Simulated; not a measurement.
Born–Oppenheimer molecular dynamics of H + H2O + N2 (6 atoms, charge 1, multiplicity 1). It goes on from the last frame of an earlier run, with new velocities.

Method: RKS PBE-D4/def2-SVP.

- ensemble: NVE (velocity Verlet)
- time step: 0.5 fs
- steps asked: 150
- starting velocities drawn for: 300 K
- masses: H 10 u
- seed: 720144

First frame:

```xyz
6
Properties=species:S:1:pos:R:3
O -0.021 0.406 -1.127
H 0.169 0.484 -0.128
H -4.031 -4.062 -2.481
H 0.774 0.269 -1.529
N 0.144 -0.125 2.692
N 0.252 0.072 1.605
```

Task: What does the run give?

Result: All steps were run.

```
steps done                                               : 150
time covered                                             : 75 fs
mean temperature over the second half                    : 364 K
spread of the potential energy over the second half      : 8.0 meV per atom
mean potential energy of the second half above the start : -5.6 meV per atom
```

The conserved energy stayed within 0.19 meV per atom of its start (net change -0.17 meV per atom), so the integration is sound. A run of 0.075 ps of so small a system gives no equilibrium averages. Limits of this set-up: the dipole of an ion depends on the origin.

Task: What happens to the structure?

Result: The same pairs are bonded in the first frame and the last. Pairs count as bonded within 1.25 times the sum of covalent radii (0.12 Å more for H–H). The details hang on the random start.

Task: How do temperature and energy run in time?

Result: 
```
time (fs)  T (K)  potential energy less start (eV)  conserved less start (meV/atom)
      0.0    300                             0.000                             0.00
      3.5    518                            -0.113                            -0.08
      7.0    630                            -0.171                            -0.14
     10.5    228                             0.037                             0.03
     14.0    308                            -0.004                            -0.06
     17.5    526                            -0.117                            -0.05
     21.0    564                            -0.138                            -0.16
     24.5    199                             0.053                             0.08
     28.0    616                            -0.164                            -0.19
     31.5    457                            -0.081                            -0.02
     35.0    299                             0.000                            -0.05
     38.5    288                             0.006                             0.00
     42.0    534                            -0.122                            -0.14
     45.5    322                            -0.012                            -0.02
     49.0    322                            -0.012                            -0.04
     52.5    498                            -0.103                            -0.11
     56.0    360                            -0.031                            -0.07
     59.5    255                             0.023                             0.00
     63.0    435                            -0.070                            -0.10
     66.5    343                            -0.023                            -0.05
     70.0    248                             0.027                            -0.05
     73.5    374                            -0.038                            -0.04
```

Run time: 72 s on 1 thread of Arm Neoverse V2, on a shared host, peak memory 0.09 GiB.
